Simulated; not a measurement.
Two isomers of C6H10: A = `C1CC1C1CC1`, B = `CC1CC=CC1`.

Gas-phase electronic energies from the program, PBE0-D4/def2-TZVP geometries. CBS: MP2 limit from def2 TZ/QZ plus the TZ coupled-cluster correction, frozen cores. Functionals use def2-TZVPP. B3LYP here is the variant with VWN-RPA as its local correlation; programs differ in this. One conformer a species, not always the lowest.

(1) Which is lower in electronic energy at CCSD(T)/CBS, and by how much? (Best estimate.)

(2) Give E(B) − E(A) in kcal/mol with r2SCAN-D4, HF/def2-TZVPP, PBE-D4, CCSD/def2-TZVPP, B3LYP-D4, CCSD(T)/def2-TZVPP, B3LYP. (Estimate.)

(3) Does the order hold for the free energy at 298.15 K (harmonic terms from PBE0-D4)? (An estimate is asked.)

Largest T1 diagnostic: 0.010.

## Answers

(1) Computed: B, by 31.5 kcal/mol.

(2) The program gave: r2SCAN-D4 -27.5, HF/def2-TZVPP -31.6, PBE-D4 -27.2, CCSD/def2-TZVPP -30.6, B3LYP-D4 -31.0, CCSD(T)/def2-TZVPP -31.1, B3LYP -29.5. None reverses the order clearly.

(3) The program gave: Yes: G(B) − G(A) = -31.2 kcal/mol, for one conformer each.

The D4 term adds −1.5 kcal/mol with B3LYP and −0.8 kcal/mol with PBE0; it sums over pairs of atoms, weighted by their polarisabilities, and B3LYP, whose exchange is more repulsive, gets the larger term. At CCSD(T), def2-SVP lies +1.0 kcal/mol from the extrapolated value and def2-TZVPP +0.4 kcal/mol.

Wall-clock times of runs on species here (16 atoms): PBE0-D4/def2-TZVPP single point (2 runs), 1.6 to 5.5 s each; B3LYP-D4/def2-TZVPP single point (2 runs), 2 to 9 s each; CCSD(T)/def2-TZVPP single point (2 runs), 5.5 to 9 s each; PBE0-D4/def2-TZVP vibrational analysis (2 runs), 90 s to 2.3 min each. They ran on one NVIDIA H100 GPU, with 2 threads of AMD EPYC 7R13. The hosts and some GPUs were shared with other jobs. The program was a development build.
